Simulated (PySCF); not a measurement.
Protonation sites of gamma-butyrolactone

Molecule: gamma-butyrolactone, `O=C1CCCO1` (C4H6O2). Non-hydrogen atoms are numbered in `[O:1]=[C:2]1[CH2:3][CH2:4][CH2:5][O:6]1`. These are map numbers, not IUPAC locants.

Energies: PBE0-D3(BJ)/def2-TZVP (PySCF, density fitting, integration grid level 2) on PBE0-D3(BJ)/def2-SVP structures. Zero-point and thermal terms (298.15 K, 1 bar) come from unscaled GFN2-xTB harmonic frequencies, with soft modes damped to free rotors in the entropy. These were taken at the GFN2-xTB minima.

```tsv
site	product	PA / eV	GB / eV	gas share
O1 (carboxyl C=O oxygen)	[OH+]=C1CCCO1	8.85	8.52	> 99.9 %
O6 (ester-type oxygen)	O=C1CCC[OH+]1	7.92	7.61	< 0.1 %
```

PA is −ΔH and GB is −ΔG of B + H⁺ → BH⁺ in the gas phase. Shares are Boltzmann weights among the listed products; an error of 10 kJ/mol changes a ratio about 56-fold. Sites whose products fell apart, merged with another or lost in a GFN2-xTB screen aren't listed.

Of the listed sites O1 (carboxyl C=O oxygen) is favoured in the gas phase, 0.91 eV ahead of O6 in free energy.

Measured values (NIST Chemistry WebBook, evaluated or the median of agreeing entries): proton affinity (−ΔH) 840 kJ/mol (computed 854, difference 14); gas-phase basicity (−ΔG) 808 kJ/mol (computed 822, difference 14). These are compared with the most favourable site that keeps the skeleton.

Cost: the PySCF run behind this (12 atoms in its input) took 2.3 min on one thread of Arm Neoverse V1, with a peak memory of 0.67 GiB. The host was shared with other jobs, which can slow a run.
